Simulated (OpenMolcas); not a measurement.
# CH4Si (SMILES C[SiH]), step by step

Wanted: the energy (HF/ANO-RCC-MB), then the energy (CASSCF(2,2)/ANO-RCC-VDZP), then the energy along one coordinate (CASPT2(2,2)/ANO-RCC-VDZP), then the energy along one coordinate (SC-NEVPT2(2,2)/ANO-RCC-VDZP), then the energy along one coordinate (MC-PDFT[tPBE](2,2)/ANO-RCC-VDZP) of CH4Si. 

The calculation is run with OpenMolcas 26.06.

## 1. The structure to begin with

The species is CH4Si (6 atoms), meant as a singlet with charge 0. As SMILES, `C[SiH]`. Geometry: relaxed at PBE0-D4/def2-TZVP.

Bond lengths: C1–Si2 1.892 Å, C1–H3 1.098 Å, C1–H4 1.091 Å, C1–H5 1.098 Å, Si2–H6 1.531 Å. Angles: C1–Si2–H6 94.2°, Si2–C1–H3 109.7°, Si2–C1–H4 113.8°, Si2–C1–H5 109.5°, H3–C1–H4 109.0°, H3–C1–H5 105.5°, H4–C1–H5 109.0°.

## 2. The energy at HF/ANO-RCC-MB (DKH2) (run 1)

The input, coord.xyz:

```xyz
6

C     -0.093500    -0.366000    -0.370300
Si     0.917300     0.209800     1.122300
H     -1.156900    -0.410100    -0.102200
H      0.215000    -1.335600    -0.763000
H     -0.024000     0.382000    -1.170800
H      0.142200     1.520000     1.284000
```

The input, step1.input:

```
* CH4Si Hartree-Fock

&gateway
  coord=coord.xyz
  basis=ANO-RCC-MB
  group=NoSym

&seward

&scf
  prorbitals=0

&localisation
  occupied
  freeze
  pipek-mezey

&localisation
  fileorb=$Project.LocOrb
  virtual
  pipek-mezey
```

The run is started by

```sh
$ export MOLCAS_MEM=1860
$ pymolcas step1.input > step1.log
```

The log of the run (excerpt; [...] marks lines left out):

```text
--- Start Module: gateway ---
[...]
--- Stop Module: gateway /rc=_RC_ALL_IS_WELL_ ---
[...]
      Basis functions           18
[...]
       Convergence after   9 Iterations
[...]
::    Total SCF energy                               -329.5990287161
[...]
      Total spin, S                                     0.0000000000
[...]
      Total electronic charge=   24.000000
      Total            charge=   -0.000000
[...]
      Dipole Moment (debye):
      Origin of the operator (angstrom)=    0.5388    0.0372    0.5953
                   X= -6.5520E-01               Y=  1.1301E-01               Z= -6.0622E-01           Total=  8.9975E-01
      Quadrupole Moment (debye*angstrom):
[...]
--- Start Module: localisation ---
[...]
--- Stop Module: localisation /rc=_RC_ALL_IS_WELL_ ---
--- Start Module: localisation ---
[...]
--- Stop Module: localisation /rc=_RC_ALL_IS_WELL_ ---
[...]
```

Wall time 1.4 s (1 thread of Intel Xeon 6975P-C (Granite Rapids), shared host); peak memory 0.41 GiB.

## 3. A single-point energy at CASSCF(2,2)/ANO-RCC-VDZP (DKH2) (run 2)

coord.xyz is that of step 2.

The input, step2.inp:

```
>>> EXPORT MOLCAS_PRINT=2
&GATEWAY
Coord=coord.xyz
Basis=ANO-RCC-MB
Group=NoSym
&SEWARD
&RASSCF
FileOrb=$CurrDir/step1.LocOrb
Alter=2
1 8 12
1 13 15
Spin=1
Nactel=2 0 0
Inactive=11
Ras2=2
OrbListing=Nothing
>>> COPY $Project.RunFile RUNFIL1
>>> COPY $Project.RasOrb INPORB
&GATEWAY
Coord=coord.xyz
Basis=ANO-RCC-VDZP
Group=NoSym
&SEWARD
>>> COPY $Project.RunFile RUNFIL2
&EXPBAS
&RASSCF
FileOrb=$Project.ExpOrb
Spin=1
Nactel=2 0 0
Inactive=11
Ras2=2
OrbListing=Nothing
OrbAppear=Compact
```

The run is started by

```sh
$ export MOLCAS_MEM=1860
$ pymolcas step2.inp > step2.log
```

The log of the run (excerpt; [...] marks lines left out):

```text
--- Start Module: gateway ---
[...]
      Basis functions           18
[...]
      Number of active orbitals                  2
[...]
      Spin quantum number                      0.0
[...]
      Active orbitals                            2
[...]
      Number of CSFs                             3
[...]
      Number of root(s) required                 1
[...]
      Convergence after 10 iterations
[...]
      printout of CI-coefficients larger than  0.05 for root  1
      energy=    -329.614325
      conf/sym  11     Coeff  Weight
             1  20   0.99244 0.98494
             3  02  -0.12271 0.01506
      Natural orbitals and occupation numbers for root  1
      sym 1:   1.969883   0.030117
      ************************************************************************************************************************
      *                                                    Final results                                                     *
[...]
::    RASSCF root number  1 Total energy:   -329.61432470
[...]
      Basis functions           52
[...]
      Convergence after 17 iterations
[...]
::    RASSCF root number  1 Total energy:   -329.72135893
[...]
      Total electronic charge=   24.000000
      Total            charge=   -0.000000
[...]
```

Wall time 4.5 s (1 thread of Intel Xeon 6975P-C (Granite Rapids), shared host); peak memory 0.41 GiB.

## 4. An energy scan at CASPT2(2,2)/ANO-RCC-VDZP (DKH2, ipea shift 0.25 Eh, pt2 variant SS) (run 3)

The input, step3.inp:

```
* CH4Si CASPT2
>>> EXPORT MOLCAS_PRINT=2
>>> COPY $CurrDir/step2.RasOrb $Project.RasOrb
>>> ForEach K in (1, 2, 3, 4, 5, 6, 7, 8, 9)

&GATEWAY
  Coord=$CurrDir/point$K.xyz
  Basis=ANO-RCC-VDZP
  Group=NoSym

&SEWARD

&RASSCF
  FileOrb=$Project.RasOrb
  Spin=1
  Nactel=2 0 0
  Inactive=11
  Ras2=2
  OrbListing=Nothing
  OrbAppear=Compact

&CASPT2
  Imaginary=0.2
  Frozen=6
>>> EndDo
```

The run is started by

```sh
$ export MOLCAS_MEM=1860
$ pymolcas step3.inp > step3.log
```

The log of the run:

```text
--- Start Module: gateway ---

                                              &GATEWAY

                       available to each process: 1.9 GB of memory, 1 thread

++    Symmetry information:
      ---------------------

                    Character Table for C1

                             E
                    a        1  x, y, xy, Rz, z, xz, Ry, yz, Rx, I
--

++    Basis set information:
      ----------------------

      Basis set label: C.ANO-RCC...3S2P1D.

      Electronic valence basis set:
      ------------------
      Associated Effective Charge   6.000000 au
      Associated Actual Charge      6.000000 au
      Nuclear Model: Point charge

      Shell  nPrim  nBasis  Cartesian Spherical Contaminant
         s      14       3        X
         p       9       2        X
         d       4       1                 X

      Basis set label: SI.ANO-RCC...4S3P1D.

      Electronic valence basis set:
      ------------------
      Associated Effective Charge  14.000000 au
      Associated Actual Charge     14.000000 au
      Nuclear Model: Point charge

      Shell  nPrim  nBasis  Cartesian Spherical Contaminant
         s      17       4        X
         p      12       3        X
         d       5       1                 X

      Basis set label: H.ANO-RCC...2S1P.

      Electronic valence basis set:
      ------------------
      Associated Effective Charge   1.000000 au
      Associated Actual Charge      1.000000 au
      Nuclear Model: Point charge

      Shell  nPrim  nBasis  Cartesian Spherical Contaminant
         s       8       2        X
         p       4       1        X
--

++    Molecular structure info:
      -------------------------

                    ************************************************
                    **** Cartesian Coordinates / bohr, angstrom ****
                    ************************************************

     Center  Label                x              y              z                     x              y              z
        1      C1              -0.322950      -0.444405      -0.669252             -0.170898      -0.235169      -0.354153
        2      SI2              1.587185       0.643699       2.151353              0.839902       0.340631       1.138447
        3      H3              -2.332485      -0.527742      -0.162617             -1.234298      -0.279269      -0.086053
        4      H4               0.260030      -2.276683      -1.411348              0.137602      -1.204769      -0.746853
        5      H5              -0.191614       0.969110      -2.181978             -0.101398       0.512831      -1.154653
        6      H6               0.268719       2.872384       2.426408              0.142200       1.520000       1.284000

                    ***************************************
                    *    InterNuclear Distances / bohr    *
                    ***************************************

               1 C1            2 SI2           3 H3            4 H4            5 H5            6 H6
    1 C1       0.000000
    2 SI2      3.576087        0.000000
    3 H3       2.074091        4.700058        0.000000
    4 H4       2.061023        4.794039        3.367382        0.000000
    5 H5       2.074515        4.695506        3.301774        3.366457        0.000000
    6 H6       4.575399        2.604043        5.003016        6.421942        5.007153        0.000000

                    *******************************************
                    *    InterNuclear Distances / angstrom    *
                    *******************************************

               1 C1            2 SI2           3 H3            4 H4            5 H5            6 H6
    1 C1       0.000000
    2 SI2      1.892384        0.000000
    3 H3       1.097562        2.487163        0.000000
    4 H4       1.090646        2.536896        1.781942        0.000000
    5 H5       1.097786        2.484755        1.747224        1.781452        0.000000
    6 H6       2.421197        1.378000        2.647482        3.398345        2.649671        0.000000

                    **************************************
                    *    Valence Bond Angles / degree    *
                    **************************************
                          Atom centers                 Phi
                      3 H3       1 C1       4 H4       109.04
                      3 H3       1 C1       5 H5       105.48
                      4 H4       1 C1       5 H5       108.98
--

            Nuclear Potential Energy             49.20597179 au

--- Stop Module: gateway /rc=_RC_ALL_IS_WELL_ ---

--- Start Module: seward ---

                                              &SEWARD

                       available to each process: 1.9 GB of memory, 1 thread

               SEWARD will generate:
                  Multipole Moment integrals up to order  2
                  Kinetic Energy integrals
                  Nuclear Attraction integrals (point charge)
                  One-Electron Hamiltonian integrals
[... 126 lines left out ...]
      Convergence after 11 iterations
[... 12 lines left out ...]
      conf/sym  11     Coeff  Weight
[... 14 lines left out ...]
      RASSCF energy for state  1                   -329.71166363
[... 42 lines left out ...]
      Dipole Moment (debye):
[... 105 lines left out ...]
      Imaginary shift                            0.20
[... 51 lines left out ...]
      Total energy:            -329.9389757142
[... 272 lines left out ...]
                                         RASSCF iterations: Energy and convergence statistics
[... 21 lines left out ...]
      energy=    -329.721360
[... 11 lines left out ...]
++    Final optimization conditions:
[... 17 lines left out ...]
      Von Neumann Entropy (Root   1) =  0.08368
[... 92 lines left out ...]
 ###    WARNING: User changed nr of frozen orbitals.                         ###
[... 89 lines left out ...]
      Reference energy:        -329.7213602446
[... 205 lines left out ...]
      Nuclear repulsion energy =   48.09918078
[... 89 lines left out ...]
      printout of CI-coefficients larger than  0.05 for root  1
[... 9 lines left out ...]
      *                                                    Final results                                                     *
[... 19 lines left out ...]
::    RASSCF root number  1 Total energy:   -329.71768014
[... 82 lines left out ...]
      Spin density orbitals for root   1 are written to the SPDORB.1 file
[... 97 lines left out ...]
  FINAL CASPT2 RESULT:
[... 30 lines left out ...]
::    CASPT2 Root  1     Total energy:   -329.94334755
[... 263 lines left out ...]
      Note: transformation to natural orbitals
[... 8 lines left out ...]
      Natural orbitals and occupation numbers for root  1
[... 20 lines left out ...]
      Final state energy(ies):
[... 84 lines left out ...]
      Natural orbitals for root   1 are written to the RASORB.1 file
[... 71 lines left out ...]
 Compute H0 matrices for state    1
[... 34 lines left out ...]
      Reference weight:           0.91301
[... 278 lines left out ...]
      Convergence after 15 iterations
[... 12 lines left out ...]
      conf/sym  11     Coeff  Weight
[... 14 lines left out ...]
      RASSCF energy for state  1                   -329.67508000
[... 42 lines left out ...]
      Dipole Moment (debye):
[... 105 lines left out ...]
      Imaginary shift                            0.20
[... 50 lines left out ...]
      Total energy:            -329.8984994415
[... 270 lines left out ...]
                                         RASSCF iterations: Energy and convergence statistics
[... 21 lines left out ...]
      energy=    -329.647094
[... 11 lines left out ...]
++    Final optimization conditions:
[... 17 lines left out ...]
      Von Neumann Entropy (Root   1) =  0.45854
[... 92 lines left out ...]
 ###    WARNING: User changed nr of frozen orbitals.                         ###
[... 87 lines left out ...]
      Reference energy:        -329.6470936517
[... 205 lines left out ...]
      Nuclear repulsion energy =   45.63888965
[... 89 lines left out ...]
      printout of CI-coefficients larger than  0.05 for root  1
[... 9 lines left out ...]
      *                                                    Final results                                                     *
[... 19 lines left out ...]
::    RASSCF root number  1 Total energy:   -329.62526964
[... 82 lines left out ...]
      Spin density orbitals for root   1 are written to the SPDORB.1 file
[... 95 lines left out ...]
  FINAL CASPT2 RESULT:
[... 30 lines left out ...]
::    CASPT2 Root  1     Total energy:   -329.84703075
[... 263 lines left out ...]
      Note: transformation to natural orbitals
[... 8 lines left out ...]
      Natural orbitals and occupation numbers for root  1
[... 20 lines left out ...]
      Final state energy(ies):
[... 84 lines left out ...]
      Natural orbitals for root   1 are written to the RASORB.1 file
[... 71 lines left out ...]
 Compute H0 matrices for state    1
[... 32 lines left out ...]
      Reference weight:           0.91179
[... 278 lines left out ...]
      Convergence after 13 iterations
[... 12 lines left out ...]
      conf/sym  11     Coeff  Weight
[... 14 lines left out ...]
      RASSCF energy for state  1                   -329.60912933
[... 42 lines left out ...]
      Dipole Moment (debye):
[... 22 lines left out ...]
                   C1       SI2      H3       H4       H5       H6
      Nuclear      6.0000  14.0000   1.0000   1.0000   1.0000   1.0000
      Electronic  -6.5437 -13.7775  -0.8892  -0.8969  -0.8891  -1.0036

      Total       -0.5437   0.2225   0.1108   0.1031   0.1109  -0.0036
--

      Natural Bond Order analysis for root number:  1

++    Natural Bond Order analysis
      ---------------------------
      Based on LoProp computed density
      -------------------------------------------------------------------------------------
      Atom A       Atom B       Bond Order
        C1           SI2            0.814
      -------------------------------------------------------------------------------------
      NBO located      1.628 electrons involved in    1 bonds.
      NBO located      0.989 non-bonded electrons on atom C1
      NBO located      1.002 non-bonded electrons on atom SI2
      NBO located      0.999 non-bonded electrons on atom SI2
      NBO located      1.000 non-bonded electrons on atom SI2
      NBO located      1.000 non-bonded electrons on atom SI2
      NBO located      1.000 non-bonded electrons on atom SI2
      The remaining    5.829 electrons are to be considered as diffuse
--

--

      Average orbitals are written to the RASORB file
      Natural orbitals for root   1 are written to the RASORB.1 file
      Spin density orbitals for root   1 are written to the SPDORB.1 file

--- Stop Module: rasscf /rc=_RC_ALL_IS_WELL_ ---

--- Start Module: caspt2 ---

                                              &CASPT2

                       available to each process: 1.9 GB of memory, 1 thread

 ###############################################################################
 ###    WARNING: User changed nr of frozen orbitals.                         ###
 ###############################################################################

++    Wave function specifications:
      -----------------------------

      Number of closed shell electrons          10
      Number of electrons in active shells       2
      Max number of holes in RAS1 space          0
      Max number of electrons in RAS3 space      0
      Number of inactive orbitals                5
      Number of active orbitals                  2
      Number of secondary orbitals              39
      Spin quantum number                      0.0
      State symmetry                             1
      Number of CSFs                             3
      Number of CASSCF root(s) available         1
      CASPT2 state passed to geometry opt.       1
      A file JOBMIX will be created
      This is a CASSCF or RASSCF reference function
--

++    Orbital specifications:
      -----------------------

      Symmetry species                           1
                                                 a
      Frozen orbitals                            6
      Inactive orbitals                          5
      Active orbitals                            2
      Secondary orbitals                        39
      Deleted orbitals                           0
      Number of basis functions                 52
--

++    CASPT2 specifications:
      ----------------------

      Type of calculation                        SS-CASPT2
      Fock operator                              state-specific
      IPEA shift                                 0.25
      Real shift                                 0.00
      Imaginary shift                            0.20
      The input orbitals will be transformed to quasi-canonical
--

--------------------------------------------------------------------------------
 Estimated memory requirements:
  POLY3 :                   250070
  RHS:                      269835
  SIGMA :                   281200
  PRPCTL:                        0
 Available workspace:    232489456

++ CASPT2 computation for group   1

********************************************************************************
 Multi-State initialization phase begins for group   1
--------------------------------------------------------------------------------
********************************************************************************
 Compute H0 matrices for state    1
--------------------------------------------------------------------------------
--------------------------------------------------------------------------------
 H0 matrices have been computed.

********************************************************************************
  CASPT2 EQUATION SOLUTION
--------------------------------------------------------------------------------

  Total nr of CASPT2 parameters:
   Before reduction:       41318
   After  reduction:       37933

 Variance of |WF0>:       0.6033423156

 The contributions to the second order correlation energy in atomic units.
-----------------------------------------------------------------------------------------------------------------------------
  IT.      VJTU        VJTI        ATVX        AIVX        VJAI        BVAT        BJAT        BJAI        TOTAL       RNORM
-----------------------------------------------------------------------------------------------------------------------------
   1    -0.000000   -0.000036    0.000000   -0.006375   -0.004978   -0.000078   -0.018035   -0.188657   -0.218159    0.000548
   2    -0.000000   -0.000037    0.000000   -0.006410   -0.004979   -0.000078   -0.018039   -0.188658   -0.218201    0.000045
   3    -0.000000   -0.000037    0.000000   -0.006410   -0.004980   -0.000078   -0.018039   -0.188658   -0.218201    0.000008
   4    -0.000000   -0.000037    0.000000   -0.006410   -0.004980   -0.000078   -0.018039   -0.188658   -0.218201    0.000001
-----------------------------------------------------------------------------------------------------------------------------

  FINAL CASPT2 RESULT:

      Reference energy:        -329.6091293322
      E2 (Non-variational):      -0.2182007832
      Shift correction:          -0.0020876865
      E2 (Variational):          -0.2202884697
      Total energy:            -329.8294178019
      Residual norm:              0.0000001283
      Reference weight:           0.91224

      Contributions to the CASPT2 correlation energy
      Active & Virtual Only:         -0.0000779281
      One Inactive Excited:          -0.0244481575
      Two Inactive Excited:          -0.1936746975

++ Denominators, etc.
--------------------------------------------------------------------------------------------------------------
 Report on small energy denominators, large coefficients, and large energy contributions.
CASE  SYMM ACTIVE-MIX  NON-ACTIVE INDICES          DENOMINATOR     RHS VALUE       COEFFICIENT     CONTRIBUTION
VJTU     1  Mu1.0001  In1.011                       0.27227805      0.00000045     -0.00077702     -0.00000000
ATVX     1  Mu1.0001  Se1.014                       0.21027547      0.00001320     -0.00003391     -0.00000000
ATVX     1  Mu1.0001  Se1.015                       0.26718857     -0.00000249      0.00002189     -0.00000000
[... 11 lines of this table left out ...]
BJAIM    1  Se1.032 In1.009 Se1.032 In1.010         2.79528622     -0.07432508      0.02645910     -0.00196657
--

   (Skipping property calculation,
    use PROP keyword to activate)
--

  Total CASPT2 energies:
::    CASPT2 Root  1     Total energy:   -329.82941780

  A NEW JOBIPH FILE NAMED 'JOBMIX' IS PREPARED.
********************************************************************************
--- Stop Module: caspt2 /rc=_RC_ALL_IS_WELL_ ---

>>> END FOREACH

.##################.
.# Happy landing! #.
.##################.

    Timing: Wall=26.85 User=22.27 System=4.49
```

Run time: 27 s. Hardware: 1 thread of Intel Xeon 6975P-C (Granite Rapids), shared host; peak memory 0.39 GiB.

The scan, from its lowest point:

| H6–Si2 (Å) | energy (kJ/mol) |
| --- | --- |
| 1.378 | 23.2 |
| 1.531 | 0.0 |
| 1.684 | 11.7 |
| 1.914 | 57.4 |
| 2.220 | 129.4 |
| 2.602 | 205.5 |
| 3.062 | 264.6 |
| 3.674 | 298.8 |
| 4.593 | 310.8 |

[end of part 1 of 3]
